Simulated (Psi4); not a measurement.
**CHF3 (trifluoromethane): DLPNO-MP2/def2-TZVP (density fitting, density fitting for correlation, pno convergence tight, sweep point 3)**

Aim: the energy change on altering one bond length of CHF3 (trifluoromethane) at DLPNO-MP2/def2-TZVP (density fitting, density fitting for correlation, pno convergence tight, sweep point 3), from 2 runs. 

Program for the calculation: Psi4 1.11.

**1. Starting point**

CHF3: 5 atoms, total charge 0, spin state singlet. SMILES: `FC(F)F`. The coordinates come from a PBE0-D4/def2-TZVP relaxation.

Bond lengths: F1–C2 1.331 Å, C2–F3 1.331 Å, C2–F4 1.331 Å, C2–H5 1.093 Å. Angles: F1–C2–F3 108.5°, F1–C2–F4 108.5°, F3–C2–F4 108.5°, F1–C2–H5 110.4°, F3–C2–H5 110.4°, F4–C2–H5 110.4°.

**2. The energy at DLPNO-MP2/def2-TZVP (density fitting, density fitting for correlation, pno convergence tight, sweep point 3)**

File chf3.inp:

```
memory 1.6 GB

molecule {
  0 1
  F     -1.26356537    -0.62304270     2.03937354
  C      0.03684966     0.10650496     0.01288793
  F      1.97920466    -1.46221338    -0.29757517
  F     -1.45994571    -0.06631049    -2.00201365
  H      0.70745677     2.04508051     0.24730846
  units bohr
  symmetry c1
}

set puream true
set scf_type df
set num_frozen_docc 4
set pno_convergence tight

energy_value, wavefunction = energy("dlpno-mp2/def2-TZVP", return_wfn=True)
```

On the command line:

```bash
$ psi4 chf3.inp chf3.out -n 1
```

chf3.out:

```text
[...]
  Running in c1 symmetry.
[...]
  Nuclear repulsion =  133.952934405460724
[...]
  Multiplicity = 1
[...]
  Nalpha       = 17
  Nbeta        = 17
[...]
    Number of basis functions: 130
[...]
   @DF-RHF iter   1:  -336.84212887168701   -5.05521e-01   3.71979e-03 DIIS/ADIIS
[...]
    Orbital Energies [Eh]
    ---------------------
    Doubly Occupied:
       1A    -26.342358     2A    -26.342356     3A    -26.342328
       4A    -11.506195     5A     -1.736929     6A     -1.641353
       7A     -1.641350     8A     -0.990909     9A     -0.849598
      10A     -0.828586    11A     -0.828586    12A     -0.714120
      13A     -0.714120    14A     -0.671050    15A     -0.671049
      16A     -0.654475    17A     -0.596681
[...]
  @DF-RHF Final Energy:  -336.92530778172278
   => Energetics <=
    Nuclear Repulsion Energy =            133.9529344054607236
    One-Electron Energy =                -735.6123986045502079
    Two-Electron Energy =                 264.7341564173667052
    Total Energy =                       -336.9253077817227791
[...]
 Multipole Moments:
 ------------------------------------------------------------------------------------
     Multipole            Electronic (a.u.)      Nuclear  (a.u.)        Total (a.u.)
 ------------------------------------------------------------------------------------
 L = 1.  Multiply by 2.5417464519 to convert [e a0] to [Debye]
 Dipole X            :         -0.3053825            0.5367396            0.2313571
 Dipole Y            :         -0.8828086            1.5515684            0.6687598
 Dipole Z            :         -0.1067353            0.1876370            0.0809017
 Magnitude           :                                                    0.7122576
[...]
  @LMP2 iter   4:  -0.903397184072 -9.061e-07  6.474e-07
[...]
```

Wall time 9.9 s (1 thread of Intel Xeon at 2.70GHz, shared host); peak memory 0.54 GiB.

**3. The distorted shape, same level**

File calc.inp:

```
memory 1600 MB

molecule {
  0 1
  F     -0.51515446    -0.53663309     3.04684134
  C      0.78526057     0.19291458     1.02035573
  F      2.72761557    -1.37580377     0.70989263
  F     -1.45994571    -0.06631049    -2.00201365
  H      1.45586768     2.13149013     1.25477626
  units bohr
  symmetry c1
}

set {
  basis def2-TZVP
  puream true
  scf_type df
  num_frozen_docc 4
  pno_convergence tight
}

energy('dlpno-mp2')
print_variables()
```

On the command line:

```bash
$ psi4 -n 1 calc.inp calc.out
```

calc.out:

```text
[...]
  Running in c1 symmetry.
[...]
  Nuclear repulsion =  117.994277228863851
[...]
  Multiplicity = 1
[...]
  Nalpha       = 17
  Nbeta        = 17
[...]
    Number of basis functions: 130
[...]
   @DF-RHF iter   1:  -336.61538677698218   -9.52126e-01   4.80188e-03 ADIIS/DIIS
[...]
    Orbital Energies [Eh]
    ---------------------
    Doubly Occupied:
       1A    -26.409587     2A    -26.409565     3A    -26.236610
       4A    -11.584493     5A     -1.761628     6A     -1.694382
       7A     -1.459685     8A     -1.027189     9A     -0.872165
      10A     -0.852039    11A     -0.811305    12A     -0.742710
      13A     -0.719607    14A     -0.691850    15A     -0.568464
      16A     -0.568316    17A     -0.528201
[...]
  @DF-RHF Final Energy:  -336.78394341726994
   => Energetics <=
    Nuclear Repulsion Energy =            117.9942772288638508
    One-Electron Energy =                -703.6808499647931967
    Two-Electron Energy =                 248.9026293186593648
    Total Energy =                       -336.7839434172699384
[...]
 Multipole Moments:
 ------------------------------------------------------------------------------------
     Multipole            Electronic (a.u.)      Nuclear  (a.u.)        Total (a.u.)
 ------------------------------------------------------------------------------------
 L = 1.  Multiply by 2.5417464519 to convert [e a0] to [Debye]
 Dipole X            :          0.3304061            0.7069251            1.0373312
 Dipole Y            :         -0.8848577            1.5712176            0.6863599
 Dipole Z            :          0.7762226            0.4167309            1.1929536
 Magnitude           :                                                    1.7234512
[...]
  @LMP2 iter   6:  -0.935872510136 -2.478e-08  1.661e-07
[...]
```

Run time: 14 s. Hardware: 1 thread of Intel Xeon at 2.70GHz, shared host; peak memory 0.51 GiB.

**4. What came out**

Level: DLPNO-MP2/def2-TZVP (density fitting, density fitting for correlation, pno convergence tight, sweep point 3), 4 core orbitals frozen.

| quantity | value |
| --- | --- |
| first shape: total energy | -337.82871 Eh |
| first shape: HOMO energy (Hartree–Fock orbitals) | -16.24 eV |
| first shape: LUMO energy (Hartree–Fock orbitals) | 4.55 eV |
| first shape: HOMO–LUMO gap (Hartree–Fock orbitals) | 20.79 eV |
| first shape: correlation energy (4 core orbitals frozen) | -903.4 mEh |
| distorted shape: total energy | -337.71982 Eh |
| distorted shape: HOMO energy (Hartree–Fock orbitals) | -14.37 eV |
| distorted shape: LUMO energy (Hartree–Fock orbitals) | 1.02 eV |
| distorted shape: HOMO–LUMO gap (Hartree–Fock orbitals) | 15.39 eV |
| distorted shape: correlation energy (4 core orbitals frozen) | -935.9 mEh |
| energy change with the C2–F4 bond stretched from 1.331 to 1.997 Å | 2.963 eV |

In words: With the C2–F4 bond stretched from 1.331 to 1.997 Å the energy rises by 2.96 eV (68 kcal/mol). The first shape isn't relaxed at this level, so the change isn't measured from a minimum.
